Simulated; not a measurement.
in.yaml

```yaml
crystal:
  periodic: [false, false, false]
  atoms:
    - {symbol: P, position_ang: [0.000000, -0.091809, 1.559477]}
    - {symbol: C, position_ang: [0.000000, 0.095184, -0.068348]}
    - {symbol: Si, position_ang: [0.000000, 0.014412, -1.761754]}
    - {symbol: H, position_ang: [0.000000, 1.285451, 1.982014]}
basis:
  gaussian: {orbitals: STO-3G}
total_charge: 1
magnetization: {spin_polarized: false, initial_magnetization: 1}
correlation: {method: fic_mrcisd_q, electrons: outside_noble_gas}
scf: {lower_state_search: full}
```

```sh
$ dft run in.yaml --threads 1 --pin off --events-out ev --progress --plain --max-ram 2393MiB
```

Task: How does this run end?

Result: Refused. The input was made wrong on purpose (method needs an active space), so the run isn't a sound calculation of what was asked.
```
Error: this correlation method needs an active space: name one as the reference
```

Time and hardware: the CCSD(T)/STO-3G run behind this (4 atoms in its input) lasted 0.03 s of wall time on one thread of Arm Neoverse V1. The host was shared with other jobs. The program was a development build.
